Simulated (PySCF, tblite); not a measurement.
# C2H4N+: diradical character, part 3 of 4

tblite 0.8.0 and PySCF 2.14.0. Atoms count from 0.

### Step 15. Diradical character: CASSCF and SC-NEVPT2/def2-TZVP (4,4), geometry of multiplicity 1

The job: settings as JSON, then the geometry in Å.

```
{"job": {"kind": "cas", "basis": "def2-TZVP", "active": "natural", "max": 8}, "charge": 1, "high_spin_multiplicity": 3}
N     -1.404430    -0.002091     0.117553
C     -0.303705    -0.560379    -0.246006
C      0.870921     0.196133     0.007679
H     -1.501353     1.023685     0.176802
H     -0.286394    -1.634582    -0.482135
H      1.787016    -0.306937     0.349526
H      0.844510     1.293979     0.022527
```

Method: CASSCF and SC-NEVPT2/def2-TZVP spin states, gas phase.

Output:

```text
start orbitals: natural orbitals of the high-spin HF determinant (converged)
active space: 4 electrons in 4 orbitals, 9 closed; orbitals optimised for multiplicities 3 1
macro   0  E = -132.2062613093  dE =  0.000e+00  |g| = 1.754e-01
macro   1  E = -132.2116288183  dE = -5.368e-03  |g| = 5.748e-02
macro   2  E = -132.2127959102  dE = -1.167e-03  |g| = 2.001e-02
macro   3  E = -132.2129354783  dE = -1.396e-04  |g| = 1.029e-02
macro   4  E = -132.2129947535  dE = -5.928e-05  |g| = 4.734e-03
macro   5  E = -132.2130061386  dE = -1.139e-05  |g| = 2.904e-03
macro   6  E = -132.2130109108  dE = -4.772e-06  |g| = 1.418e-03
macro   7  E = -132.2130123224  dE = -1.412e-06  |g| = 9.199e-04
macro   8  E = -132.2130129539  dE = -6.315e-07  |g| = 6.317e-04
macro   9  E = -132.2130131780  dE = -2.242e-07  |g| = 3.849e-04
macro  10  E = -132.2130132524  dE = -7.433e-08  |g| = 1.991e-04
CASSCF converged, mean energy = -132.2130132524
2S+1 = 3  root 0  E(CAS) = -132.19874949  E(NEVPT2) = -132.62891603  occupations 1.938 1.004 1.000 0.058
2S+1 = 3  root 1  E(CAS) = -132.09143770  E(NEVPT2) = -132.54195665  occupations 1.960 1.018 0.986 0.036
2S+1 = 1  root 0  E(CAS) = -132.22727701  E(NEVPT2) = -132.66246697  occupations 1.958 1.749 0.253 0.040
2S+1 = 1  root 1  E(CAS) = -132.13310174  E(NEVPT2) = -132.59471887  occupations 1.978 1.442 0.560 0.021
2S+1 = 1  root 2  E(CAS) = -131.96427506  E(NEVPT2) = -132.46507858  occupations 1.708 1.168 0.916 0.207
D(spin-spin) = 0.4857 cm-1, E/D = 0.102
D(spin-orbit) = -0.0094 cm-1, D(total) = 0.4770 cm-1, E/D = 0.104
```

Wall time 2 s (1 thread of Arm Neoverse V2, shared host); peak memory 0.36 GiB.

From this job:

| quantity | value |
| --- | --- |
| J (CASSCF) | -3131 cm⁻¹ |
| J (NEVPT2) | -3682 cm⁻¹ |
| low less high spin (NEVPT2) | -21.1 kcal/mol |
| diradical index y0 | 0.25 |
| zero-field D | 0.477 cm⁻¹ |

### Step 16. Diradical character: CASSCF and SC-NEVPT2/def2-TZVP (4,4), geometry of multiplicity 1

The job, as its differences from that of step 15:

```diff
@@ -1,2 +1,2 @@
-{"job": {"kind": "cas", "basis": "def2-TZVP", "active": "natural", "max": 8}, "charge": 1, "high_spin_multiplicity": 3}
+{"job": {"kind": "cas", "basis": "def2-TZVP", "active": "natural", "max": 8, "thr": 0.006, "orbitals": "high"}, "charge": 1, "high_spin_multiplicity": 3}
 N     -1.404430    -0.002091     0.117553
```

Method: CASSCF and SC-NEVPT2/def2-TZVP spin states, gas phase.

Output:

```text
start orbitals: natural orbitals of the high-spin HF determinant (converged)
active space: 4 electrons in 4 orbitals, 9 closed; orbitals optimised for multiplicities 3
macro   0  E = -132.2027724703  dE =  0.000e+00  |g| = 6.127e-02
macro   1  E = -132.2041234789  dE = -1.351e-03  |g| = 2.184e-02
macro   2  E = -132.2043522090  dE = -2.287e-04  |g| = 8.015e-03
macro   3  E = -132.2043766355  dE = -2.443e-05  |g| = 4.164e-03
macro   4  E = -132.2043877090  dE = -1.107e-05  |g| = 1.993e-03
macro   5  E = -132.2043891193  dE = -1.410e-06  |g| = 1.100e-03
macro   6  E = -132.2043894605  dE = -3.412e-07  |g| = 3.246e-04
macro   7  E = -132.2043894902  dE = -2.970e-08  |g| = 1.371e-04
CASSCF converged, mean energy = -132.2043894902
2S+1 = 3  root 0  E(CAS) = -132.20438949  E(NEVPT2) = -132.62953724  occupations 1.928 1.004 1.000 0.068
2S+1 = 3  root 1  E(CAS) = -132.07857769  E(NEVPT2) = -132.53829359  occupations 1.946 1.026 0.980 0.048
2S+1 = 1  root 0  E(CAS) = -132.21094120  E(NEVPT2) = -132.65425261  occupations 1.953 1.643 0.359 0.044
2S+1 = 1  root 1  E(CAS) = -132.13884832  E(NEVPT2) = -132.59910353  occupations 1.972 1.559 0.442 0.027
2S+1 = 1  root 2  E(CAS) = -131.96737109  E(NEVPT2) = -132.44999173  occupations 1.599 1.474 0.642 0.285
D(spin-spin) = 0.5244 cm-1, E/D = 0.088
D(spin-orbit) = 0.0076 cm-1, D(total) = 0.5319 cm-1, E/D = 0.086
```

Wall time 1.9 s (1 thread of Arm Neoverse V2, shared host); peak memory 0.36 GiB.

J and the spin gap of this run are not to be taken as properties: the orbitals were optimised for multiplicity 3 alone, so the other state lies too high.

### Step 17. Diradical character: HF/def2-TZVP, geometry of multiplicity 1

The job: settings as JSON, then the geometry in Å.

```
{"job": {"kind": "bs", "xc": "HF", "basis": "def2-TZVP", "rks": true, "grid": 1}, "charge": 1, "high_spin_multiplicity": 3}
N     -1.404430    -0.002091     0.117553
C     -0.303705    -0.560379    -0.246006
C      0.870921     0.196133     0.007679
H     -1.501353     1.023685     0.176802
H     -0.286394    -1.634582    -0.482135
H      1.787016    -0.306937     0.349526
H      0.844510     1.293979     0.022527
```

With the program's defaults for keys left out, this is: HF/def2-TZVP high-spin, broken-symmetry and restricted single points, gas phase.

Output:

```text
high-spin state, multiplicity 3
final grid: 54896 points
cycle   1  E = -132.0426788453  dE =  7.133e-01  |g| = 3.912e-01  |ddm| = 1.290e+00
cycle   2  E = -132.1606905275  dE = -1.180e-01  |g| = 1.713e-01  |ddm| = 4.247e-01
cycle   3  E = -132.1809427553  dE = -2.025e-02  |g| = 6.641e-02  |ddm| = 1.228e-01
cycle   4  E = -132.1887039959  dE = -7.761e-03  |g| = 3.336e-02  |ddm| = 8.926e-02
cycle   5  E = -132.1905436321  dE = -1.840e-03  |g| = 1.843e-02  |ddm| = 4.155e-02
cycle   6  E = -132.1913694370  dE = -8.258e-04  |g| = 1.070e-02  |ddm| = 3.179e-02
cycle   7  E = -132.1917386110  dE = -3.692e-04  |g| = 6.858e-03  |ddm| = 2.290e-02
cycle   8  E = -132.1919540775  dE = -2.155e-04  |g| = 4.567e-03  |ddm| = 1.837e-02
cycle   9  E = -132.1920786918  dE = -1.246e-04  |g| = 2.282e-03  |ddm| = 1.891e-02
cycle  10  E = -132.1921073000  dE = -2.861e-05  |g| = 1.027e-03  |ddm| = 9.564e-03
cycle  11  E = -132.1921126397  dE = -5.340e-06  |g| = 5.055e-04  |ddm| = 3.668e-03
cycle  12  E = -132.1921140230  dE = -1.383e-06  |g| = 2.730e-04  |ddm| = 1.762e-03
cycle  13  E = -132.1921144393  dE = -4.163e-07  |g| = 1.406e-04  |ddm| = 8.732e-04
cycle  14  E = -132.1921145551  dE = -1.158e-07  |g| = 5.691e-05  |ddm| = 5.064e-04
cycle  15  E = -132.1921145704  dE = -1.534e-08  |g| = 2.438e-05  |ddm| = 2.213e-04
cycle  16  E = -132.1921145717  dE = -1.240e-09  |g| = 1.278e-05  |ddm| = 6.472e-05
converged SCF energy = -132.1921145717

broken-symmetry state, M_S = 0, start: spins of the second site flipped
final grid: 25368 points
cycle   1  E = -132.1767398936  dE = -2.237e-02  |g| = 5.559e-02  |ddm| = 1.235e-01
cycle   2  E = -132.1819582325  dE = -5.218e-03  |g| = 3.042e-02  |ddm| = 6.198e-02
cycle   3  E = -132.1848893960  dE = -2.931e-03  |g| = 2.277e-02  |ddm| = 5.366e-02
cycle   4  E = -132.1861826406  dE = -1.293e-03  |g| = 1.917e-02  |ddm| = 2.847e-02
cycle   5  E = -132.1883840698  dE = -2.201e-03  |g| = 1.640e-02  |ddm| = 5.400e-02
cycle   6  E = -132.1907749430  dE = -2.391e-03  |g| = 1.339e-02  |ddm| = 6.999e-02
cycle   7  E = -132.1926858278  dE = -1.911e-03  |g| = 1.037e-02  |ddm| = 7.389e-02
cycle   8  E = -132.1938409100  dE = -1.155e-03  |g| = 6.837e-03  |ddm| = 6.352e-02
cycle   9  E = -132.1945187198  dE = -6.778e-04  |g| = 6.474e-03  |ddm| = 7.236e-02
cycle  10  E = -132.1945829318  dE = -6.421e-05  |g| = 3.456e-03  |ddm| = 8.692e-03
cycle  11  E = -132.1947259780  dE = -1.430e-04  |g| = 3.202e-03  |ddm| = 3.646e-02
cycle  12  E = -132.1947601795  dE = -3.420e-05  |g| = 1.621e-03  |ddm| = 1.292e-02
cycle  13  E = -132.1947703792  dE = -1.020e-05  |g| = 6.523e-04  |ddm| = 7.280e-03
cycle  14  E = -132.1947725617  dE = -2.182e-06  |g| = 4.287e-04  |ddm| = 3.104e-03
cycle  15  E = -132.1947732848  dE = -7.232e-07  |g| = 2.786e-04  |ddm| = 2.116e-03
cycle  16  E = -132.1947736605  dE = -3.757e-07  |g| = 2.046e-04  |ddm| = 1.280e-03
cycle  17  E = -132.1947738196  dE = -1.591e-07  |g| = 9.417e-05  |ddm| = 5.754e-04
cycle  18  E = -132.1947738668  dE = -4.722e-08  |g| = 4.823e-05  |ddm| = 3.473e-04
cycle  19  E = -132.1947738784  dE = -1.155e-08  |g| = 2.227e-05  |ddm| = 2.059e-04
cycle  20  E = -132.1947738808  dE = -2.389e-09  |g| = 6.413e-06  |ddm| = 1.059e-04
converged SCF energy = -132.1947738808

<S^2> high spin = 2.1554, broken symmetry = 0.7557
E(HS) - E(BS) = 583.65 cm-1
J_noodleman = -583.65 cm-1
J_unprojected = -291.83 cm-1
J_yamaguchi = -417.00 cm-1

restricted closed-shell singlet
final grid: 25368 points
cycle   1  E = -132.0931583446  dE = -4.486e-02  |g| = 6.086e-01  |ddm| = 7.634e-01
cycle   2  E = -132.1197618925  dE = -2.660e-02  |g| = 5.228e-01  |ddm| = 5.831e-01
cycle   3  E = -132.1784510068  dE = -5.869e-02  |g| = 3.671e-02  |ddm| = 2.557e-01
cycle   4  E = -132.1793278527  dE = -8.768e-04  |g| = 1.920e-02  |ddm| = 4.166e-02
cycle   5  E = -132.1796978005  dE = -3.699e-04  |g| = 1.059e-02  |ddm| = 2.826e-02
cycle   6  E = -132.1798670687  dE = -1.693e-04  |g| = 4.910e-03  |ddm| = 2.442e-02
cycle   7  E = -132.1799224492  dE = -5.538e-05  |g| = 2.743e-03  |ddm| = 1.477e-02
cycle   8  E = -132.1799434139  dE = -2.096e-05  |g| = 1.085e-03  |ddm| = 1.108e-02
cycle   9  E = -132.1799459667  dE = -2.553e-06  |g| = 3.696e-04  |ddm| = 4.503e-03
cycle  10  E = -132.1799461031  dE = -1.363e-07  |g| = 1.526e-04  |ddm| = 6.719e-04
cycle  11  E = -132.1799461381  dE = -3.507e-08  |g| = 3.765e-05  |ddm| = 4.046e-04
cycle  12  E = -132.1799461404  dE = -2.229e-09  |g| = 1.127e-05  |ddm| = 1.239e-04
converged SCF energy = -132.1799461404
```

It took 2.1 s on 1 thread of Arm Neoverse V2, shared host; peak memory 0.36 GiB.

The high-spin determinant is itself spin-contaminated (⟨S²⟩ 2.16 against 2.00), which the projection doesn't allow for.

Key values:

| quantity | value |
| --- | --- |
| J (Yamaguchi) | -417 cm⁻¹ |
| low less high spin, projected | -2.6 kcal/mol |
| closed shell less high spin (no spin gap: the broken-symmetry state lies far lower) | 7.6 kcal/mol |

### Step 18. Diradical character: B3LYP/def2-TZVP, geometry of multiplicity 1

The job, as its differences from that of step 17:

```diff
@@ -1,2 +1,2 @@
-{"job": {"kind": "bs", "xc": "HF", "basis": "def2-TZVP", "rks": true, "grid": 1}, "charge": 1, "high_spin_multiplicity": 3}
+{"job": {"kind": "bs", "xc": "B3LYP", "basis": "def2-TZVP", "rks": true, "grid": 1}, "charge": 1, "high_spin_multiplicity": 3}
 N     -1.404430    -0.002091     0.117553
```

Level: B3LYP/def2-TZVP high-spin, broken-symmetry and restricted single points, gas phase.

Output:

```text
high-spin state, multiplicity 3
final grid: 25368 points
cycle   1  E = -132.9807409855  dE = -2.646e-02  |g| = 6.907e-02  |ddm| = 2.366e-01
cycle   2  E = -132.9812838977  dE = -5.429e-04  |g| = 7.451e-02  |ddm| = 9.773e-02
cycle   3  E = -132.9839081473  dE = -2.624e-03  |g| = 2.603e-02  |ddm| = 5.515e-02
cycle   4  E = -132.9842552096  dE = -3.471e-04  |g| = 9.149e-03  |ddm| = 1.789e-02
cycle   5  E = -132.9843692633  dE = -1.141e-04  |g| = 5.081e-03  |ddm| = 1.552e-02
cycle   6  E = -132.9843865124  dE = -1.725e-05  |g| = 1.468e-03  |ddm| = 4.352e-03
cycle   7  E = -132.9843903713  dE = -3.859e-06  |g| = 6.228e-04  |ddm| = 2.715e-03
cycle   8  E = -132.9843911132  dE = -7.419e-07  |g| = 1.837e-04  |ddm| = 1.305e-03
cycle   9  E = -132.9843912073  dE = -9.401e-08  |g| = 8.051e-05  |ddm| = 4.852e-04
cycle  10  E = -132.9843912235  dE = -1.620e-08  |g| = 3.261e-05  |ddm| = 1.951e-04
cycle  11  E = -132.9843912276  dE = -4.099e-09  |g| = 1.612e-05  |ddm| = 1.164e-04
converged SCF energy = -132.9843912276

broken-symmetry state, M_S = 0, start: spins of the second site flipped
final grid: 25368 points
cycle   1  E = -132.9960414962  dE = -2.509e-02  |g| = 7.379e-02  |ddm| = 3.261e-01
cycle   2  E = -132.9985072313  dE = -2.466e-03  |g| = 1.045e-01  |ddm| = 1.440e-01
cycle   3  E = -133.0049883051  dE = -6.481e-03  |g| = 6.436e-02  |ddm| = 1.148e-01
cycle   4  E = -133.0083786209  dE = -3.390e-03  |g| = 3.359e-02  |ddm| = 6.502e-02
cycle   5  E = -133.0101529852  dE = -1.774e-03  |g| = 1.866e-02  |ddm| = 6.785e-02
cycle   6  E = -133.0109304711  dE = -7.775e-04  |g| = 8.304e-03  |ddm| = 6.146e-02
cycle   7  E = -133.0110346720  dE = -1.042e-04  |g| = 5.636e-03  |ddm| = 1.535e-02
cycle   8  E = -133.0111125164  dE = -7.784e-05  |g| = 3.076e-03  |ddm| = 1.714e-02
cycle   9  E = -133.0111503394  dE = -3.782e-05  |g| = 1.086e-03  |ddm| = 1.695e-02
cycle  10  E = -133.0111581358  dE = -7.796e-06  |g| = 1.043e-03  |ddm| = 6.952e-03
cycle  11  E = -133.0111607126  dE = -2.577e-06  |g| = 3.227e-04  |ddm| = 5.004e-03
cycle  12  E = -133.0111610321  dE = -3.195e-07  |g| = 1.073e-04  |ddm| = 1.421e-03
cycle  13  E = -133.0111610772  dE = -4.510e-08  |g| = 4.307e-05  |ddm| = 4.781e-04
cycle  14  E = -133.0111610857  dE = -8.569e-09  |g| = 2.107e-05  |ddm| = 1.653e-04
converged SCF energy = -133.0111610857

<S^2> high spin = 2.0242, broken symmetry = 0.2455
E(HS) - E(BS) = 5875.30 cm-1
J_noodleman = -5875.30 cm-1
J_unprojected = -2937.65 cm-1
J_yamaguchi = -3303.20 cm-1

restricted closed-shell singlet
final grid: 25368 points
cycle   1  E = -131.5131684099  dE =  1.401e+00  |g| = 2.116e+00  |ddm| = 1.648e+00
cycle   2  E = -123.0219118277  dE =  8.491e+00  |g| = 5.192e+00  |ddm| = 4.081e+00
cycle   3  E = -132.2450233586  dE = -9.223e+00  |g| = 1.739e+00  |ddm| = 3.361e+00
cycle   4  E = -132.8388004477  dE = -5.938e-01  |g| = 7.126e-01  |ddm| = 7.166e-01
cycle   5  E = -132.9877821733  dE = -1.490e-01  |g| = 2.951e-01  |ddm| = 5.233e-01
cycle   6  E = -133.0047850717  dE = -1.700e-02  |g| = 1.365e-01  |ddm| = 2.517e-01
cycle   7  E = -133.0098855453  dE = -5.100e-03  |g| = 3.071e-02  |ddm| = 8.901e-02
cycle   8  E = -133.0101398228  dE = -2.543e-04  |g| = 9.353e-03  |ddm| = 2.066e-02
cycle   9  E = -133.0101649720  dE = -2.515e-05  |g| = 1.104e-03  |ddm| = 7.812e-03
cycle  10  E = -133.0101653619  dE = -3.898e-07  |g| = 4.339e-04  |ddm| = 1.301e-03
cycle  11  E = -133.0101654251  dE = -6.319e-08  |g| = 2.254e-04  |ddm| = 4.431e-04
cycle  12  E = -133.0101654453  dE = -2.024e-08  |g| = 5.125e-05  |ddm| = 2.763e-04
cycle  13  E = -133.0101654463  dE = -1.056e-09  |g| = 6.786e-06  |ddm| = 7.124e-05
converged SCF energy = -133.0101654463
```

Run time: 7.7 s. Hardware: 1 thread of Arm Neoverse V2, shared host; peak memory 0.37 GiB.

J and the spin gap of this run are not to be taken as properties: the broken-symmetry state has ⟨S²⟩ 0.25 where antiparallel sites give about 1.0, so the electrons meant to stay apart are largely paired.

From this job:

| quantity | value |
| --- | --- |
| closed shell less high spin | -16.2 kcal/mol |

### Step 19. Diradical character: PBE/def2-TZVP, geometry of multiplicity 1

The job, as its differences from that of step 18:

```diff
@@ -1,2 +1,2 @@
-{"job": {"kind": "bs", "xc": "B3LYP", "basis": "def2-TZVP", "rks": true, "grid": 1}, "charge": 1, "high_spin_multiplicity": 3}
+{"job": {"kind": "bs", "xc": "PBE", "basis": "def2-TZVP", "rks": true, "grid": 1}, "charge": 1, "high_spin_multiplicity": 3}
 N     -1.404430    -0.002091     0.117553
```

Level: PBE/def2-TZVP high-spin, broken-symmetry and restricted single points, gas phase.

Output:

```text
high-spin state, multiplicity 3
final grid: 25368 points
cycle   1  E = -132.8042253729  dE = -3.389e-02  |g| = 9.396e-02  |ddm| = 2.792e-01
cycle   2  E = -132.7934205229  dE =  1.080e-02  |g| = 1.696e-01  |ddm| = 1.809e-01
cycle   3  E = -132.8079906515  dE = -1.457e-02  |g| = 5.686e-02  |ddm| = 1.345e-01
cycle   4  E = -132.8095220147  dE = -1.531e-03  |g| = 1.315e-02  |ddm| = 3.279e-02
cycle   5  E = -132.8096000035  dE = -7.799e-05  |g| = 9.938e-03  |ddm| = 1.437e-02
cycle   6  E = -132.8096518409  dE = -5.184e-05  |g| = 1.681e-03  |ddm| = 7.343e-03
cycle   7  E = -132.8096541557  dE = -2.315e-06  |g| = 4.638e-04  |ddm| = 2.264e-03
cycle   8  E = -132.8096543115  dE = -1.559e-07  |g| = 1.078e-04  |ddm| = 5.632e-04
cycle   9  E = -132.8096543179  dE = -6.419e-09  |g| = 4.875e-05  |ddm| = 1.296e-04
converged SCF energy = -132.8096543179

broken-symmetry state, M_S = 0, start: spins of the second site flipped
final grid: 25368 points
cycle   1  E = -132.7931268953  dE =  4.500e-03  |g| = 2.717e-01  |ddm| = 6.547e-01
cycle   2  E = -131.5895958948  dE =  1.204e+00  |g| = 1.335e+00  |ddm| = 1.052e+00
cycle   3  E = -132.8323317511  dE = -1.243e+00  |g| = 8.996e-02  |ddm| = 9.457e-01
cycle   4  E = -132.8366870587  dE = -4.355e-03  |g| = 2.569e-02  |ddm| = 7.932e-02
cycle   5  E = -132.8369585131  dE = -2.715e-04  |g| = 1.319e-02  |ddm| = 2.862e-02
cycle   6  E = -132.8370510183  dE = -9.251e-05  |g| = 3.269e-03  |ddm| = 1.071e-02
cycle   7  E = -132.8370596532  dE = -8.635e-06  |g| = 1.764e-03  |ddm| = 5.451e-03
cycle   8  E = -132.8370633212  dE = -3.668e-06  |g| = 1.527e-03  |ddm| = 4.213e-03
cycle   9  E = -132.8370660851  dE = -2.764e-06  |g| = 5.390e-04  |ddm| = 3.754e-03
cycle  10  E = -132.8370665629  dE = -4.778e-07  |g| = 2.764e-04  |ddm| = 2.089e-03
cycle  11  E = -132.8370666364  dE = -7.350e-08  |g| = 4.987e-05  |ddm| = 7.708e-04
cycle  12  E = -132.8370666386  dE = -2.161e-09  |g| = 1.604e-05  |ddm| = 6.623e-05
converged SCF energy = -132.8370666386

<S^2> high spin = 2.0153, broken symmetry = 0.2367
E(HS) - E(BS) = 6016.31 cm-1
J_noodleman = -6016.31 cm-1
J_unprojected = -3008.15 cm-1
J_yamaguchi = -3382.50 cm-1

restricted closed-shell singlet
final grid: 25368 points
cycle   1  E = -131.0835343590  dE =  1.669e+00  |g| = 2.234e+00  |ddm| = 1.706e+00
cycle   2  E = -121.0193968488  dE =  1.006e+01  |g| = 5.655e+00  |ddm| = 4.366e+00
cycle   3  E = -131.6317041482  dE = -1.061e+01  |g| = 2.149e+00  |ddm| = 3.554e+00
cycle   4  E = -132.4702345590  dE = -8.385e-01  |g| = 1.048e+00  |ddm| = 8.935e-01
cycle   5  E = -132.7595666771  dE = -2.893e-01  |g| = 5.347e-01  |ddm| = 6.920e-01
cycle   6  E = -132.7453206160  dE =  1.425e-02  |g| = 5.267e-01  |ddm| = 7.199e-01
cycle   7  E = -132.8349980769  dE = -8.968e-02  |g| = 6.038e-02  |ddm| = 4.701e-01
cycle   8  E = -132.8348238950  dE =  1.742e-04  |g| = 6.214e-02  |ddm| = 1.226e-01
cycle   9  E = -132.8361567756  dE = -1.333e-03  |g| = 3.878e-03  |ddm| = 6.873e-02
cycle  10  E = -132.8361601636  dE = -3.388e-06  |g| = 1.637e-03  |ddm| = 4.355e-03
cycle  11  E = -132.8361608956  dE = -7.320e-07  |g| = 2.771e-04  |ddm| = 1.398e-03
cycle  12  E = -132.8361609167  dE = -2.107e-08  |g| = 6.035e-05  |ddm| = 3.556e-04
cycle  13  E = -132.8361609175  dE = -8.860e-10  |g| = 2.249e-05  |ddm| = 4.472e-05
converged SCF energy = -132.8361609175
```

It took 9.6 s on 1 thread of Arm Neoverse V2, shared host; peak memory 0.37 GiB.

J and the spin gap of this run are not to be taken as properties: the broken-symmetry state has ⟨S²⟩ 0.24 where antiparallel sites give about 1.0, so the electrons meant to stay apart are largely paired.

Key values:

| quantity | value |
| --- | --- |
| closed shell less high spin | -16.6 kcal/mol |

### Step 20. Diradical character: CASSCF and SC-NEVPT2/def2-TZVP (4,4), geometry of multiplicity 1

The job, as its differences from that of step 19:

```diff
@@ -1,2 +1,2 @@
-{"job": {"kind": "bs", "xc": "PBE", "basis": "def2-TZVP", "rks": true, "grid": 1}, "charge": 1, "high_spin_multiplicity": 3}
+{"job": {"kind": "cas", "basis": "def2-TZVP", "active": "natural", "max": 4, "thr": 0.05}, "charge": 1, "high_spin_multiplicity": 3}
 N     -1.404430    -0.002091     0.117553
```

Method: CASSCF and SC-NEVPT2/def2-TZVP spin states, gas phase.

Output:

```text
start orbitals: natural orbitals of the high-spin HF determinant (converged)
active space: 4 electrons in 4 orbitals, 9 closed; orbitals optimised for multiplicities 3 1
macro   0  E = -132.2062613093  dE =  0.000e+00  |g| = 1.754e-01
macro   1  E = -132.2116288183  dE = -5.368e-03  |g| = 5.748e-02
macro   2  E = -132.2127959102  dE = -1.167e-03  |g| = 2.001e-02
macro   3  E = -132.2129354783  dE = -1.396e-04  |g| = 1.029e-02
macro   4  E = -132.2129947535  dE = -5.928e-05  |g| = 4.734e-03
macro   5  E = -132.2130061386  dE = -1.139e-05  |g| = 2.904e-03
macro   6  E = -132.2130109108  dE = -4.772e-06  |g| = 1.418e-03
macro   7  E = -132.2130123224  dE = -1.412e-06  |g| = 9.199e-04
macro   8  E = -132.2130129539  dE = -6.315e-07  |g| = 6.317e-04
macro   9  E = -132.2130131780  dE = -2.242e-07  |g| = 3.849e-04
macro  10  E = -132.2130132524  dE = -7.433e-08  |g| = 1.991e-04
CASSCF converged, mean energy = -132.2130132524
2S+1 = 3  root 0  E(CAS) = -132.19874949  E(NEVPT2) = -132.62891603  occupations 1.938 1.004 1.000 0.058
2S+1 = 3  root 1  E(CAS) = -132.09143770  E(NEVPT2) = -132.54195665  occupations 1.960 1.018 0.986 0.036
2S+1 = 1  root 0  E(CAS) = -132.22727701  E(NEVPT2) = -132.66246697  occupations 1.958 1.749 0.253 0.040
2S+1 = 1  root 1  E(CAS) = -132.13310174  E(NEVPT2) = -132.59471887  occupations 1.978 1.442 0.560 0.021
2S+1 = 1  root 2  E(CAS) = -131.96427506  E(NEVPT2) = -132.46507858  occupations 1.708 1.168 0.916 0.207
D(spin-spin) = 0.4857 cm-1, E/D = 0.102
D(spin-orbit) = -0.0094 cm-1, D(total) = 0.4770 cm-1, E/D = 0.104
```

Wall time 3.2 s (1 thread of Arm Neoverse V2, shared host); peak memory 0.37 GiB.

In short:

| quantity | value |
| --- | --- |
| J (CASSCF) | -3131 cm⁻¹ |
| J (NEVPT2) | -3682 cm⁻¹ |
| low less high spin (NEVPT2) | -21.1 kcal/mol |
| diradical index y0 | 0.25 |
| zero-field D | 0.477 cm⁻¹ |

(Part 3 of 4 ends here.)
